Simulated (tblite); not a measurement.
Compound: 1,2,3-pentatriene, C5H6.
Numbering: `[CH2:1]=[C:2]=[C:3]=[CH:4][CH3:5]` (hydrogens: H6, H7 on C1; H8 on C4; H9, H10, H11 on C5)

Computed with GFN2-xTB (tblite), gas phase: Langevin dynamics at 300 K from the optimised GFN2-xTB geometry, time step 0.5 fs, friction 0.01 fs⁻¹, 2000 steps. The instantaneous temperature is 2·E(kin)/(3Nk) with all 3N coordinates.

```csv
t (fs),T (K),E(pot) above start (eV),C1=C2 (Å),C2=C3 (Å),C3=C4 (Å),C4–C5 (Å),C1–H6 (Å)
0,263,0.000,1.308,1.258,1.311,1.494,1.078
50,191,0.306,1.321,1.265,1.349,1.476,1.111
100,265,0.243,1.326,1.258,1.299,1.513,1.041
150,302,0.298,1.300,1.264,1.321,1.504,1.096
200,204,0.377,1.309,1.274,1.303,1.488,1.100
250,280,0.141,1.314,1.257,1.309,1.495,1.084
300,189,0.171,1.326,1.253,1.308,1.498,1.101
350,137,0.325,1.294,1.284,1.303,1.512,1.124
400,204,0.245,1.304,1.260,1.290,1.450,1.076
450,228,0.400,1.319,1.252,1.309,1.541,1.041
500,301,0.434,1.314,1.274,1.344,1.486,1.136
550,288,0.241,1.360,1.261,1.330,1.533,1.071
600,257,0.193,1.321,1.248,1.322,1.515,1.084
650,270,0.285,1.311,1.256,1.297,1.430,1.102
700,194,0.370,1.308,1.266,1.319,1.473,1.056
750,252,0.249,1.320,1.264,1.345,1.498,1.082
800,236,0.207,1.333,1.266,1.297,1.493,1.081
850,178,0.414,1.270,1.245,1.321,1.465,1.058
900,368,0.372,1.313,1.240,1.263,1.501,1.097
950,347,0.509,1.296,1.247,1.334,1.469,1.110
1000,466,0.423,1.324,1.258,1.334,1.535,1.070
```

**Question.** From 500 fs on, how do temperature and potential energy compare with equipartition?

**Answer.** The mean temperature of these 11 frames is 287 K against the target 300 K, and the mean potential energy 0.34 eV against 27 × kT/2 = 0.35 eV for 27 classical harmonic modes. For 11 atoms in a canonical ensemble the temperature itself scatters by T·√(2/(3N)) = 74 K; here its standard deviation is 79 K. The whole run lasts only 10 friction times of 100 fs, so these averages carry a wide statistical error.

**Question.** What are the kinetic and total energies of the listed frame with the highest potential energy?

**Answer.** The one at 950 fs, 0.509 eV above the start. Its kinetic energy is 3NkT/2 = 0.493 eV at 347 K, so the sum is 1.00 eV; over the listed frames the sum runs from 0.37 to 1.09 eV, since the thermostat adds and removes energy.

**Question.** How much do the listed bonds fluctuate from 500 fs on?

**Answer.** 
```json
{"bond": "C1=C2", "at the start (Å)": "1.308", "mean (Å)": "1.315", "standard deviation (Å)": "0.021"}
{"bond": "C2=C3", "at the start (Å)": "1.258", "mean (Å)": "1.257", "standard deviation (Å)": "0.010"}
{"bond": "C3=C4", "at the start (Å)": "1.311", "mean (Å)": "1.319", "standard deviation (Å)": "0.023"}
{"bond": "C4–C5", "at the start (Å)": "1.494", "mean (Å)": "1.491", "standard deviation (Å)": "0.030"}
{"bond": "C1–H6", "at the start (Å)": "1.078", "mean (Å)": "1.086", "standard deviation (Å)": "0.023"}
```

The motion is classical and holds no zero-point motion.

What follows is the cost of the whole dynamics run. Time: 6.1 s wall; peak memory 0.18 GiB. Hardware: one thread of an Arm Neoverse V1, on a shared host.
